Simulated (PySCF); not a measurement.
A run for PySCF: R-HF/STO-3G on NaCl, 2S+1 = 1, a spin state set in the input, which need not be the lowest, a point of a bond scan (R = 2.367 Å).

```python
from pyscf import gto, scf, dft, mp
from pyscf.data.elements import chemcore

mol = gto.M(
    atom='''
    Na    0.00000000    0.00000000    0.00000000
    Cl    0.00000000    0.00000000    2.36714600
    ''',
    basis='sto-3g',
    charge=0, spin=0, verbose=3, max_memory=1800)
mf = scf.RHF(mol)
mf.conv_tol = 1e-8
mf.max_cycle = 100
mf.kernel()
if not mf.converged:
    mf = mf.newton().run(mf.mo_coeff, mf.mo_occ)
```

It printed:

```
converged SCF energy = -614.523809359234
```

Self-consistency was reached.

Cost: very roughly 0.22 core-seconds.
